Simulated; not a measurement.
Spinel ZnGa2O4, treated with PBEsol (plane waves, PAW).

Numerical settings: plane-wave cutoff 520 eV, 6×6×6 k mesh, scalar-relativistic PAW data made under PBE.

Computed at the level's own relaxed cell.

What does this level give for the Poisson ratio, Young modulus, Voigt–Reuss–Hill shear modulus (Hill average), elastic constant C12, elastic constant C11 and elastic constant C44?


- Poisson ratio: 0.309
- Young modulus: 215 GPa
- Voigt–Reuss–Hill shear modulus (Hill average): 82.0 GPa
- elastic constant C12: 152 GPa
- elastic constant C11: 257 GPa
- elastic constant C44: 111 GPa

Elastic constants are with the ions relaxed.

Computing time: very roughly 30 core-minutes.
